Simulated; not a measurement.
# C2H4OS: the cost of one run

All numbers are computed with the Python package of the program. The levels of theory stand in the script.

## (1) The system

Bond lengths: C1–S2 1.806 Å, S2–C3 1.756 Å, C3–O4 1.224 Å, C1–H5 1.094 Å, C1–H6 1.093 Å, C1–H7 1.093 Å, C3–H8 1.102 Å. Angles: C1–S2–C3 99.4°, S2–C1–H5 110.6°, S2–C1–H6 109.2°, S2–C1–H7 110.6°, H5–C1–H6 108.4°, H5–C1–H7 109.5°, H6–C1–H7 108.4°, S2–C3–O4 123.1°, S2–C3–H8 115.2°, O4–C3–H8 121.7°.

The script holds or builds the structure itself.

## (2) Script

methods_c2h4os.py

```python
"""C2H4OS at several levels of theory."""

from pathlib import Path

import dft
from ase import Atoms
import numpy as np


def main() -> None:
    atoms = Atoms(["C", "S", "C", "O", "H", "H", "H", "H"], positions=[
        [-1.1623, 0.027, 0.236],
        [0.0063, -0.9924, -0.6898],
        [1.4853, -0.1084, -0.3528],
        [1.5173, 0.8998, 0.3408],
        [-1.1737, 1.0492, -0.1524],
        [-2.1664, -0.3929, 0.1322],
        [-0.9027, 0.0427, 1.2981],
        [2.3961, -0.525, -0.8121],
    ])
    c2h4os = dft.Crystal.molecule_from_ase(atoms)

    job = c2h4os.calculation().basis(gaussian="cc-pVDZ")

    print("functional    E (Ha)        dipole (D)   HOMO (eV)  LUMO (eV)")
    for name in ["blyp", "pbe0", "lc_wpbe", "revpbe", "pbe", "cam_b3lyp"]:
        data = job.functional(name).forces().orbitals().run(runs_dir="runs").report
        lines = Path(data["orbitals_path"]).read_text().splitlines()
        field_of = lambda key: [line.split("=")[1].strip() for line in lines if line.startswith(key)]
        orbitals = [(27.211386 * float(e), s, float(n)) for e, s, n in zip(field_of("Ene="), field_of("Spin="), field_of("Occup="))]
        homo = max(e for e, _, n in orbitals if n > 0.5)
        lumo = min(e for e, _, n in orbitals if n < 0.5)
        dipole = 4.803205 * np.linalg.norm(data["charge_distribution"]["dipole_moment_e_ang"])
        print(f"{name:10s} {data['free_energy_ev'] / 27.211386246:14.6f} {dipole:9.3f} {homo:11.3f} {lumo:10.3f}")


if __name__ == "__main__":
    main()
```

## (3) The calls as engine input

The package turns the script's settings into the engine's input (first run):

```yaml
crystal:
  periodic: [false, false, false]
  atoms:
    - { symbol: C, position_ang: [-1.1623, 0.027, 0.236] }
    - { symbol: S, position_ang: [0.0063, -0.9924, -0.6898] }
    - { symbol: C, position_ang: [1.4853, -0.1084, -0.3528] }
    - { symbol: O, position_ang: [1.5173, 0.8998, 0.3408] }
    - { symbol: H, position_ang: [-1.1737, 1.0492, -0.1524] }
    - { symbol: H, position_ang: [-2.1664, -0.3929, 0.1322] }
    - { symbol: H, position_ang: [-0.9027, 0.0427, 1.2981] }
    - { symbol: H, position_ang: [2.3961, -0.525, -0.8121] }
basis:
  gaussian:
    orbitals: cc-pVDZ
hamiltonian:
  xc: blyp
output:
  orbitals: {}
  forces: true
```

## (4) Running it

Started as:

```sh
$ python methods_c2h4os.py
```

What time and memory should one allow on 1 thread of Arm Neoverse V1, shared host?

About 18 s, with a peak of 0.23 GiB.
